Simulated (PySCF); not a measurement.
Ranking problems on computed properties.

Each SMILES stands for a single optimised conformer of the isolated species, non-relativistic unless stated; the electronic structure was computed with PySCF and density fitting.

Dipoles, sizes and rotational constants follow the conformer. The torsions of the flexible species, by atom-mapped SMILES:
- `[F:1][CH2:2][CH:3]=[C:4]=[CH:5][SiH:6]([Cl:7])[Cl:8]`: F1–C2–C3–C4 2°, C4–C5–Si6–Cl7 -15°
- `[CH3:1][NH:2][C:3]([CH3:4])=[O:5]`: C1–N2–C3–C4 180°
- `[CH3:1][n+:2]1[n:3][n:4]([CH:5]2[CH2:6][CH2:7]2)[cH:8][c:9]1[SiH3:10]`: N3–N4–C5–C6 -34°
- `[CH:1]#[C:2][CH2:3][NH:4][Si@H:5]1[CH2:6][C@H:7]([C:8]#[N:9])[CH2:10]1`: C2–C3–N4–Si5 157°, C3–N4–Si5–C6 -171°
- `[CH2:1]=[N:2][c:3]1[cH:4][cH:5][cH:6][cH:7][c:8]1[NH:9][SiH3:10]`: C1–N2–C3–C4 1°, C7–C8–N9–Si10 179°

The conformers of `ClC1=CCCC1` and `O=C1CO[C@@H](CC[SiH3])[SiH2]1` aren't listed.

Problem. Rank by lowest singlet excitation, lowest first (TDDFT B3LYP/def2-SVPD at GFN2-xTB geometries).
A. `C1C(=CCC1)Cl`
B. `C[C@]1(Cl)C=CC1`
C. `FCC=C=C[SiH](Cl)Cl`
D. `C=C(F)F`

Solution. C (5.06 eV), A (6.09 eV), B (6.25 eV), D (7.09 eV).

Problem. Give the two extremes of that set as wavelengths.

Solution. `FCC=C=C[SiH](Cl)Cl`: 245 nm; `C=C(F)F`: 175 nm.

Problem. Rank by HOMO energy, highest first (PBE0/pcSseg-1 at GFN2-xTB geometries).
A. `CC1=C(F)PC2=CC=CC=C21`
B. `C[n+]1nn(C2CC2)cc1[SiH3]`
C. `C#CCN[Si@H]1C[C@H](C#N)C1`
D. `CNC(C)=O`

Solution. A (-6.45 eV), D (-7.22 eV), C (-7.33 eV), B (-12.21 eV).

Problem. Rank by lowest triplet excitation (Tamm–Dancoff), highest first (TDA B3LYP/def2-SVPD at GFN2-xTB geometries).
A. `ClC1=CCCC1`
B. `C[C@]1(Cl)C=CC1`
C. `C=C(F)F`
D. `FCC=C=C[SiH](Cl)Cl`

Solution. C (4.78 eV), D (4.52 eV), B (4.32 eV), A (4.19 eV).

Problem. Rank by HOMO–LUMO gap, lowest first (PBE0/pcSseg-1 at GFN2-xTB geometries).
A. `C=NC1=CC=CC=C1N[SiH3]`
B. `O=C1CO[C@@H](CC[SiH3])[SiH2]1`
C. `C#CCN[Si@H]1C[C@H](C#N)C1`
D. `CNC(C)=O`
E. `F/C=C\F`
F. `C[n+]1nn(C2CC2)cc1[SiH3]`

Solution. A (4.08 eV), B (5.15 eV), F (6.62 eV), C (7.33 eV), E (8.05 eV), D (8.26 eV).

Problem. Rank by dipole moment, lowest first (PBE0/pcSseg-1 at GFN2-xTB geometries).
A. `C=NC1=CC=CC=C1N[SiH3]`
B. `CNC(C)=O`
C. `C#CCN[Si@H]1C[C@H](C#N)C1`
D. `CC1=C(F)PC2=CC=CC=C21`

Solution. D (1.83 D), A (2.41 D), B (3.88 D), C (4.92 D).

Problem. By how much do the two ends of that ranking differ?

Solution. By 3.09 D, between `C#CCN[Si@H]1C[C@H](C#N)C1` and `Cc1c(F)[pH]c2ccccc12`.

Problem. Rank by smallest rotational constant, lowest first (GFN2-xTB).
A. `C[C@]1(Cl)C=CC1`
B. `Cc1c(F)[pH]c2ccccc12`
C. `CNC(C)=O`
D. `C#CCN[Si@H]1C[C@H](C#N)C1`
E. `C=C(F)F`
F. `F/C=C\F`

Solution. D (0.442 GHz), B (0.564 GHz), A (2.134 GHz), C (2.921 GHz), F (4.542 GHz), E (5.339 GHz).

Wall time of the runs: TDDFT B3LYP/def2-SVPD (4 runs, 6 to 13 atoms), 3.8 to 54 s each; PBE0/pcSseg-1 NMR shielding (7 runs, 6 to 22 atoms), 2.7 s to 1.9 min each. They ran on one thread of Arm Neoverse N1 or Arm Neoverse V1 (where recorded). This isn't a like-for-like benchmark. Some hosts were shared with other jobs.
